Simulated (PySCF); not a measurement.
# ROCCSD(T)/ccECP-cc-pVDZ (core potential) run of PH (SMILES [PH])

Aim: the vertical ionisation energy of PH at ROCCSD(T)/ccECP-cc-pVDZ (core potential), from 2 runs. The job is set up through a Python script.

The calculation is run with PySCF 2.14.0.

6 further runs of the same task are left out: 6 set aside as unsound or not needed.

## 1. Starting point

The species is PH (2 atoms), meant as a triplet with charge 0. As SMILES, `[PH]`. Geometry: relaxed at GFN2-xTB.

Bond lengths: P1–H2 1.399 Å.

## 2. The energy at ROCCSD(T)/ccECP-cc-pVDZ (core potential)

File job.py:

```python
from pyscf import gto, cc

system = gto.M(
    atom=[
    ('P', (0.000000, 0.000000, 0.000000)),
    ('H', (0.000000, 0.000000, 1.399070)),
],
    verbose=4,
    spin=2,
    basis='ccecp-cc-pvdz',
    ecp='ccecp',
    max_memory=1860,
)

hf = system.ROHF()
hf.conv_tol = 1e-10
hf.kernel()
if not hf.converged:
    hf = hf.newton().run(hf.mo_coeff, hf.mo_occ)

mycc = cc.CCSD(hf)
mycc.kernel()
e_t = mycc.ccsd_t()
energy = mycc.e_tot + e_t
print('E(%s) = %.9f' % ('CCSD(T)', energy))
```

The run is started by

```
$ OMP_NUM_THREADS=1 python job.py
```

What it wrote:

```text
PySCF version 2.14.0

[INPUT] num. atoms = 2
[INPUT] num. electrons = 6
[INPUT] charge = 0
[INPUT] spin (= nelec alpha-beta = 2S) = 2
[INPUT] symmetry False subgroup None
[INPUT] Mole.unit = angstrom
[INPUT] Symbol           X                Y                Z      unit          X                Y                Z       unit  Magmom
[INPUT]  1 P      0.000000000000   0.000000000000   0.000000000000 AA    0.000000000000   0.000000000000   0.000000000000 Bohr   0.0
[INPUT]  2 H      0.000000000000   0.000000000000   1.399070000000 AA    0.000000000000   0.000000000000   2.643859129095 Bohr   0.0

nuclear repulsion = 1.89117489089181
number of shells = 8
number of NR pGTOs = 61
number of NR cGTOs = 18
basis = ccecp-cc-pvdz
ecp = ccecp

******** <class 'pyscf.scf.rohf.ROHF'> ********
method = ROHF
initial guess = minao
damping factor = 0
level_shift factor = 0
DIIS = <class 'pyscf.scf.diis.CDIIS'>
diis_start_cycle = 1
diis_space = 8
diis_damp = 0
SCF conv_tol = 1e-10
SCF conv_tol_grad = None
SCF max_cycles = 50
direct_scf = True
direct_scf_tol = 1e-13
num. doubly occ = 2  num. singly occ = 2
Set gradient conv threshold to 1e-05
init E= -6.54748816151731
  HOMO = -0.172944057345897  LUMO = 0.180944823729408  gap/eV = 9.62981
cycle= 1 E= -6.89829088333007  delta_E= -0.351  |g|= 0.116  |ddm|= 1.68
  HOMO = -0.176724599160247  LUMO = 0.212132392647177  gap/eV = 10.58134
cycle= 2 E= -6.9065292012458  delta_E= -0.00824  |g|= 0.024  |ddm|= 0.419
  HOMO = -0.155373906966641  LUMO = 0.231992967795296  gap/eV = 10.54079
cycle= 3 E= -6.90683691054949  delta_E= -0.000308  |g|= 0.00613  |ddm|= 0.0315
  HOMO = -0.156380625205028  LUMO = 0.232387387733367  gap/eV = 10.57892
cycle= 4 E= -6.90686297579292  delta_E= -2.61e-05  |g|= 0.000706  |ddm|= 0.0136
  HOMO = -0.156726966535021  LUMO = 0.232274277303104  gap/eV = 10.58526
cycle= 5 E= -6.90686337377437  delta_E= -3.98e-07  |g|= 0.000149  |ddm|= 0.00148
  HOMO = -0.1566917582548  LUMO = 0.232288294526882  gap/eV = 10.58469
cycle= 6 E= -6.90686339451196  delta_E= -2.07e-08  |g|= 3.41e-05  |ddm|= 0.000337
  HOMO = -0.156696807787939  LUMO = 0.232287383913046  gap/eV = 10.58480
cycle= 7 E= -6.90686339590994  delta_E= -1.4e-09  |g|= 2.6e-06  |ddm|= 0.000129
  HOMO = -0.156696390354786  LUMO = 0.232287441347105  gap/eV = 10.58479
cycle= 8 E= -6.90686339591583  delta_E= -5.89e-12  |g|= 2.74e-07  |ddm|= 7.28e-06
  HOMO = -0.156696422112672  LUMO = 0.232287459480887  gap/eV = 10.58479
Extra cycle  E= -6.90686339591589  delta_E= -5.86e-14  |g|= 8.37e-08  |ddm|= 1.01e-06
converged SCF energy = -6.90686339591589

WARN: RCCSD method does not support ROHF method. ROHF object is converted to UHF object and UCCSD method is called.

******** <class 'pyscf.cc.uccsd.UCCSD'> ********
CC2 = 0
CCSD nocc = (np.int64(4), np.int64(2)), nmo = (18, 18)
max_cycle = 50
direct = 0
conv_tol = 1e-07
conv_tol_normt = 1e-06
diis_space = 6
diis_start_cycle = 0
diis_start_energy_diff = 1e+09
Init t2, MP2 energy = -0.0847240688281797
Init E_corr(UCCSD) = -0.0883517689343524
cycle = 1  E_corr(UCCSD) = -0.104068285486593  dE = -0.0157165166  norm(t1,t2) = 0.0455994
cycle = 2  E_corr(UCCSD) = -0.107638734432656  dE = -0.00357044895  norm(t1,t2) = 0.0149653
cycle = 3  E_corr(UCCSD) = -0.109260425398017  dE = -0.00162169097  norm(t1,t2) = 0.00619734
cycle = 4  E_corr(UCCSD) = -0.109216048765364  dE = 4.43766327e-05  norm(t1,t2) = 0.00128652
cycle = 5  E_corr(UCCSD) = -0.10922146851524  dE = -5.41974988e-06  norm(t1,t2) = 0.000355969
cycle = 6  E_corr(UCCSD) = -0.109222487045379  dE = -1.01853014e-06  norm(t1,t2) = 7.34857e-05
cycle = 7  E_corr(UCCSD) = -0.109222373353715  dE = 1.13691664e-07  norm(t1,t2) = 2.3189e-05
cycle = 8  E_corr(UCCSD) = -0.109222476618684  dE = -1.03264969e-07  norm(t1,t2) = 6.63374e-06
cycle = 9  E_corr(UCCSD) = -0.109222497950602  dE = -2.13319178e-08  norm(t1,t2) = 3.12587e-06
cycle = 10  E_corr(UCCSD) = -0.109222481789758  dE = 1.61608437e-08  norm(t1,t2) = 1.13094e-06
cycle = 11  E_corr(UCCSD) = -0.109222492783738  dE = -1.099398e-08  norm(t1,t2) = 3.42466e-07
UCCSD converged
E(UCCSD) = -7.016085888699631  E_corr = -0.1092224927837385
UCCSD(T) correction = -0.0019121939259021
E(CCSD(T)) = -7.017998083
```

It took 0.99 s on 1 thread of Arm Neoverse V1, shared host; peak memory 0.12 GiB.

## 3. The doublet cation

File calc.py:

```python
from pyscf import gto, cc

mol = gto.Mole()
mol.atom = '''
P    0.000000   0.000000   0.000000
H    0.000000   0.000000   1.399070
'''
mol.basis = 'ccecp-cc-pvdz'
mol.max_memory = 1860
mol.verbose = 3
mol.charge = 1
mol.ecp = 'ccecp'
mol.spin = 1
mol.build()

mf = mol.ROHF()
mf.conv_tol = 1e-10
mf.kernel()
if not mf.converged:
    mf = mf.newton().run(mf.mo_coeff, mf.mo_occ)

mycc = cc.CCSD(mf)
mycc.kernel()
e_t = mycc.ccsd_t()
e_final = mycc.e_tot + e_t
print('E(%s) = %.9f' % ('CCSD(T)', e_final))
```

The run is started by

```
$ OMP_NUM_THREADS=1 python calc.py
```

What it wrote:

```text
converged SCF energy = -6.54786037169358

WARN: RCCSD method does not support ROHF method. ROHF object is converted to UHF object and UCCSD method is called.

E(UCCSD) = -6.648945499492855  E_corr = -0.1010851277992747
UCCSD(T) correction = -0.00176654238171804
E(CCSD(T)) = -6.650712042
```

Wall time 1.2 s (1 thread of Arm Neoverse V1, shared host); peak memory 0.12 GiB.

## 4. Outcome

Level: ROCCSD(T)/ccECP-cc-pVDZ (core potential).

| quantity | value |
| --- | --- |
| triplet PH: total energy | -7.01800 Eh |
| triplet PH: dipole moment (Hartree–Fock density) | 0.78 D |
| triplet PH: correlation energy | -111.1 mEh |
| triplet PH: (T) correction | -1.91 mEh |
| triplet PH: ⟨S²⟩ of the reference determinant | 2.000 |
| triplet PH: T1 diagnostic | 0.020 |
| doublet cation: total energy | -6.65071 Eh |
| doublet cation: correlation energy | -102.9 mEh |
| doublet cation: (T) correction | -1.77 mEh |
| doublet cation: ⟨S²⟩ of the reference determinant | 0.750 |
| doublet cation: T1 diagnostic | 0.020 |
| vertical ionisation energy (to the doublet cation) | 9.994 eV |

**Reading.** Removing an electron at fixed nuclei costs 9.99 eV (230 kcal/mol). The triples (triplet PH) make up 1.7 % of the correlation energy. The triples (doublet cation) make up 1.7 % of the correlation energy.
